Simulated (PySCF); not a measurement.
Ethyl vinyl ether, C4H8O.
Structure used (PBE0-D3(BJ)/def2-SVP), in Å, numbered top down from 1:
```xyz
13
C4H8O angstrom
C      2.1956    0.0099   -0.4129
C      1.4402    0.7053    0.4458
O      0.1145    0.6344    0.6312
C     -0.6121   -0.2740   -0.1637
C     -2.0689   -0.1799    0.2147
H      1.7943   -0.7364   -1.0998
H      3.2702    0.1930   -0.4337
H      1.8783    1.4473    1.1209
H     -0.4614   -0.0334   -1.2333
H     -0.2246   -1.2984   -0.0048
H     -2.6664   -0.8819   -0.3849
H     -2.2098   -0.4232    1.2780
H     -2.4500    0.8373    0.0424
```

Level of theory: PBE0-D3(BJ)/def2-SVP geometry optimisation, gas phase (PySCF).

Masses are those of the commonest isotopes; rigid-rotor values at the optimised geometry. The values belong to one conformer with, in the numbering `[CH2:1]=[CH:2][O:3][CH2:4][CH3:5]`, C1–C2–O3–C4 0°, C2–O3–C4–C5 180°.

Give the principal moments of inertia and the rotational constants in cm⁻¹.

Ia = 30.37, Ib = 179.37, Ic = 203.35 u·Å²; 505379 MHz·u·Å²/I gives 16643, 2818 and 2485 MHz, that is A = 0.55516, B = 0.09398, C = 0.08290 cm⁻¹.

Classify the top.

A near-prolate asymmetric top; Ray's κ = -0.953.

Is it planar, by Δ = Ic − Ia − Ib?

Not planar: Δ = Ic − Ia − Ib = -6.39 u·Å². For a rigid frame Δ = −2 Σ m c², so Σ m c² = 3.19 u·Å² lies off the ab plane, practically all of it from hydrogen. The atom farthest from that plane is 0.89 Å away.

List the rotational levels J(Ka,Kc) to J = 2 (MHz).

Above 0(0,0):
J = 1: 1(0,1) 5303, 1(1,1) 19129, 1(1,0) 19461
J = 2: 2(0,2) 15902, 2(1,2) 29402, 2(1,1) 30399, 2(2,1) 71876, 2(2,0) 71882
The levels of one J sum to (2J + 1)J(J + 1)(A + B + C)/3.

Which types of transition are allowed, and where do some lines up to J = 4 fall?

The dipole components are |μa| = 0.64 D, |μb| = 0.73 D, |μc| = 0.00 D; the mirror of this Cs structure is the ab plane, so μc vanishes by symmetry and there are no c-type lines. The squared components, which scale the intensities, stand as 0.77 : 1.00 (a : b). Some lines, for components of 0.1 D or more:

```csv
type,branch,"J(Ka,Kc)",MHz,lower level (cm⁻¹)
a,Q,"3(1,2) ← 3(1,3)",1993,1.495
a,R,"2(1,2) ← 1(1,1)",10273,0.638
a,R,"2(0,2) ← 1(0,1)",10600,0.177
b,Q,"3(1,2) ← 3(0,3)",15014,1.060
a,R,"3(0,3) ← 2(0,2)",15885,0.530
a,R,"4(1,4) ← 3(1,3)",20535,1.495
a,R,"4(2,3) ← 3(2,2)",21207,2.928
b,Q,"2(2,0) ← 2(1,1)",41483,1.014
b,Q,"3(2,2) ← 3(1,3)",42976,1.495
b,R,"2(2,1) ← 1(1,0)",52415,0.649
b,R,"4(2,3) ← 3(1,2)",62189,1.561
b,R,"4(2,2) ← 3(1,3)",64271,1.495
b,Q,"3(3,1) ← 3(2,2)",69963,2.928
b,R,"3(3,0) ← 2(2,1)",85872,2.398
```

Estimate the classical rotational partition function at 25 K, 50 K and 298.15 K.

Point group Cs, symmetry number σ = 1; q = (√π/σ)·√((kT/h)³/(ABC)), k/h = 20836.6 MHz/K: 1950 at 25 K, 5520 at 50 K, 80400 at 298.15 K.

PBE0-D3(BJ)/def2-SVP frequencies: not computed here. No vibrational averaging or centrifugal distortion is included, and the geometry carries the error of its method. A rigid rotor knows nothing of internal rotation, which can split or shift real lines.

The PBE0-D3(BJ)/def2-SVP geometry optimisation behind this (13 atoms in its input) took 23 s (wall time) on one thread (processor not recorded).
